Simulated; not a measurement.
**How the elastic constant C33 of wurtzite CdSe moves with the method**

No measured C33 is given here. Every level is run at the measured cell, not at its own relaxed one, so some stress remains in the crystal.

```csv
level (code),value (GPa)
LDA,80.8
PBE,84.2
PBEsol,81.1
r²SCAN,(withheld)
```

Question: Complete the blanks.

Answer: 
- r²SCAN, value (GPa): 86.1

Values are at the measured cell. Cutoffs differ between the levels. The program's density-functional and Hartree–Fock values are scalar-relativistic unless marked +SOC, with PAW data made under PBE.
